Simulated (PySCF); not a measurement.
Rock-salt CaO, treated with PBE0 in PySCF (GTH pseudopotentials, Gaussian basis, DZ basis).

The same calculation (at the measured cell, 13.919 Å³/atom) with different numerical settings:

| run | k mesh | gap on the mesh (eV) | total energy (eV/atom) | rough time |
|---|---|---|---|---|
| 1 | 2×2×2 | 6.695 | -719.2383 | 80 core-s |
| 2 | 3×3×3 | 6.655 | -719.2831 | 3 core-min |
| 3 | 4×4×4 | 6.609 | -719.2686 | 30 core-min |

In the column total energy (eV/atom) the first row differs from the last by +0.0303 and the next to last by -0.0145.

The gap is direct at Γ in every row. That is an artefact of the small DZ basis, which describes the Ca 3d states poorly and puts the lowest empty level at X far above that at Γ. With a converged basis the conduction band minimum lies at X, so these gaps show only how the Γ gap moves with the k mesh, not the PBE0 gap of CaO. The last row is no converged limit either.
